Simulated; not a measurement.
Reactions of `CC(F)=C(O)F`.

Computed with an electronic-structure code on PBE0-D4/def2-TZVP structures; ΔE is electronic, products minus reactants. CBS: MP2 limit from def2 TZ/QZ plus the TZ coupled-cluster correction, frozen cores. This one scheme is used for every species, atoms too. For atomizations the MP2-based limit and the directly extrapolated one differ by several kJ/mol either way, and by 10 to 25 for some Ge, Se and Sn compounds, so smaller differences from it don't rank the levels. Double bonds are as drawn, so ΔE can hold a change between cis and trans. Functionals use def2-TZVPP. B3LYP here is the variant with VWN-RPA as its local correlation; programs differ in this. Open shells (•) are unrestricted, without spin–orbit coupling. Spin–orbit coupling would lower the free atoms: a little for C, F, O. One conformer a species, not always the lowest.

```json
{"reaction": "`C/C(F)=C(/O)F` → `CC(=O)C(F)F`", "CCSD(T)/CBS(def2) (kJ/mol)": "-68"}
{"reaction": "`C/C(F)=C(/O)F` → `FC(F)C1CO1`", "CCSD(T)/CBS(def2) (kJ/mol)": "36"}
{"reaction": "`C/C(F)=C(/O)F` + H–F → `CC(F)=C(F)F` + H₂O", "CCSD(T)/CBS(def2) (kJ/mol)": "18"}
{"reaction": "`C/C(F)=C(/O)F` + H–F → `OC(F)=C(F)F` + CH₄", "CCSD(T)/CBS(def2) (kJ/mol)": "?"}
{"reaction": "`C/C(F)=C(/O)F` + H₂ → `C/C(F)=C\\F` + H₂O", "CCSD(T)/CBS(def2) (kJ/mol)": "?"}
{"reaction": "`C/C(F)=C(/O)F` → 3 C• + 2 F• + 4 H• + O•", "CCSD(T)/CBS(def2) (kJ/mol)": "?"}
{"reaction": "`C/C(F)=C(/O)F` → `C=CC(O)(F)F`", "CCSD(T)/CBS(def2) (kJ/mol)": "-72"}
{"reaction": "`C/C(F)=C(/O)F` + H₂ → `C/C=C(\\O)F` + H–F", "CCSD(T)/CBS(def2) (kJ/mol)": "-121"}
{"reaction": "`C/C(F)=C(/O)F` → `CO/C(F)=C/F`", "CCSD(T)/CBS(def2) (kJ/mol)": "64"}
{"reaction": "`C/C(F)=C(/O)F` + H₂ → `C/C(F)=C\\O` + H–F", "CCSD(T)/CBS(def2) (kJ/mol)": "-94"}
```

Task: Fill in the missing values. (Best estimate.)

Result: the program gave: `C/C(F)=C(/O)F` + H–F → `OC(F)=C(F)F` + CH₄: +69.6 kJ/mol; `C/C(F)=C(/O)F` + H₂ → `C/C(F)=C\F` + H₂O: -84.7 kJ/mol; `C/C(F)=C(/O)F` → 3 C• + 2 F• + 4 H• + O•: +4096.0 kJ/mol.

Largest T1 diagnostic: 0.013, for `CC(=O)C(F)F`.

Wall times of runs on species here (2 to 10 atoms): PBE0-D4/def2-TZVPP single point (14 runs), 0.05 to 6.5 s each on 2 to 4 threads; PBE0-D4/def2-TZVP relaxation (14 runs), 0.15 to 54 s each on 2 to 4 threads; CCSD(T)/def2-TZVPP single point (14 runs), 0.1 s to 4 min each on 2 to 4 threads, plus one NVIDIA H100 GPU for one of the runs; PBE0-D4/def2-TZVP vibrational analysis (11 runs), 0.15 s to 5.8 min each on 2 to 4 threads. They ran on various Arm Neoverse and Intel Xeon processors (where recorded). Some hosts and some GPUs were shared, and the program was a development build.
